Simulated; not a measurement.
Input file:

```yaml
crystal:
  periodic: [false, false, false]
  atoms:
    - {symbol: W, position_ang: [0.000000, 0.000000, 0.000000]}
    - {symbol: Cl, position_ang: [0.000000, 0.000000, 1.752000]}
basis:
  gaussian: {orbitals: def2-mTZVP}
magnetization: {spin_polarized: false, initial_magnetization: 1}
correlation: {method: bccd_t, electrons: outside_noble_gas}
```

```sh
$ dft run in.yaml --threads 1 --pin off --events-out ev --progress --plain --max-ram 2393MiB
```

**Question.** Roughly how long does this take on 1 thread of Arm Neoverse V2, shared host, and how much host memory?

**Answer.** 66 s wall and 0.21 GiB.

```
595 factors; integrals over basis functions are off by at most 4.2e-4 eV
mean field evaluation 1: about -14301.0175 eV, gradient 1.3e1 eV
mean field evaluation 2: about -14301.0998 eV, gradient 1.3e1 eV
mean field evaluation 4: about -14301.6573 eV, gradient 2.9e0 eV
mean field evaluation 8: about -14301.6842 eV, gradient 2.9e-1 eV
mean field evaluation 16: about -14301.6855 eV, gradient 1.9e-6 eV
mean field evaluation 32: about -14301.8097 eV, gradient 1.2e-1 eV
mean field evaluation 64: about -14278.0622 eV, gradient 6.7e0 eV
mean field evaluation 96: about -14296.6470 eV, gradient 2.7e1 eV
mean field evaluation 128: about -14301.6467 eV, gradient 3.0e-6 eV
mean field evaluation 160: about -14301.6630 eV, gradient 1.0e-1 eV
...
cycle   7  -7.01261704 eV  change    3.1e-4 eV  update   3.0e-4
cycle   8  -7.01245245 eV  change    1.6e-4 eV  update   1.9e-4
cycle   9  -7.01243923 eV  change    1.3e-5 eV  update   1.2e-4
cycle  10  -7.01248263 eV  change   -4.3e-5 eV  update   8.5e-5
cycle  11  -7.01252405 eV  change   -4.1e-5 eV  update   6.1e-5
cycle  12  -7.01256295 eV  change   -3.9e-5 eV  update   4.2e-5
cycle  13  -7.01258303 eV  change   -2.0e-5 eV  update   2.9e-5
cycle  14  -7.01258791 eV  change   -4.9e-6 eV  update   1.9e-5
cycle  15  -7.01258530 eV  change    2.6e-6 eV  update   1.1e-5
cycle  16  -7.01257702 eV  change    8.3e-6 eV  update   7.2e-6
perturbative correction -0.38391941 eV, -0.0141087779 hartree
Total energy: -14309.08197990 eV, -525.8490637171 hartree
```
